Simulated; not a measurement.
Consider the substitution at a C–S bond: `C#CSCN` + `OCF` → `NCOCF` + `C#CS`.

Calculated with an electronic-structure code (gas phase, PBE0-D4/def2-TZVP geometries, no zero-point term in ΔE). CCSD(T)/CBS adds triple-zeta CCSD(T) − MP2 to the extrapolated MP2 energy (def2 sets, frozen cores). This one scheme is used for every species. Functionals use def2-TZVPP. B3LYP here is the variant with VWN-RPA as its local correlation; programs differ in this. Each species was taken in one conformer, which may not be the lowest.

| level | ΔE (kJ/mol) | difference from CCSD(T)/CBS |
| --- | --- | --- |
| PBE-D4 | 35.1 | 6.3 |
| r2SCAN-D4 | 30.7 | 1.9 |
| PBE0-D4 | 31.7 | 2.9 |
| B3LYP-D4 | 28.3 | -0.5 |
| ωB97X-V | 21.3 | -7.5 |
| ωB97M-V | 24.6 | -4.2 |
| B2PLYP | 25.8 | -3.0 |
| PBE | 32.1 | 3.3 |
| r2SCAN | 30.0 | 1.2 |
| PBE0 | 29.1 | 0.3 |
| B3LYP | 23.3 | -5.5 |
| HF/def2-TZVPP | 10.9 | -17.9 |
| MP2/def2-TZVPP | 33.1 | 4.3 |
| SCS-MP2/def2-TZVPP | 26.7 | -2.1 |
| CCSD/def2-TZVPP | 20.7 | -8.1 |
| CCSD(T)/def2-TZVPP | 24.3 | -4.5 |
| HF/def2-QZVPP | 11.1 | -17.7 |
| MP2/def2-QZVPP | 35.8 | 7.0 |
| SCS-MP2/def2-QZVPP | 29.4 | 0.6 |
| HF/CBS(def2) | 11.2 | -17.6 |
| MP2/CBS(def2) | 37.6 | 8.8 |
| CCSD/CBS(def2) | 25.2 | -3.6 |
| CCSD(T)/CBS | 28.8 | 0 |

Largest T1 diagnostic among the species: 0.013.

The D4 term adds +5.0 kJ/mol with B3LYP and +2.6 kJ/mol with PBE0; it sums over pairs of atoms, weighted by their polarisabilities, and B3LYP, whose exchange is more repulsive, gets the larger term. From PBE to PBE0 (25 % exact exchange), in def2-TZVPP and without D4, ΔE moves by −3.1 kJ/mol. In def2-TZVPP, CCSD(T) changes the Hartree–Fock value by +13.4 kJ/mol (the triples alone add +3.6 kJ/mol) and MP2 changes it by +22.2 kJ/mol.

CCSD(T)/CBS has its own doubt, a few kJ/mol and more with outer-core shells, so smaller differences from it don't rank the levels.

Wall times of runs on species here (5 to 11 atoms): PBE-D4/def2-TZVPP single point (4 runs), 0.85 to 3 s each on 2 to 4 threads; wB97X-V/def2-TZVPP single point (4 runs), 2.6 to 6.5 s each on 2 to 4 threads; MP2/def2-QZVPP single point (3 runs), 4.3 to 23 s each on 2 to 4 threads; CCSD(T)/def2-QZVPP single point, 2.2 min on 2 threads. The processor was Intel Xeon at 2.6 GHz (where recorded). Some hosts were shared, so the times are rough. The program was a development build.
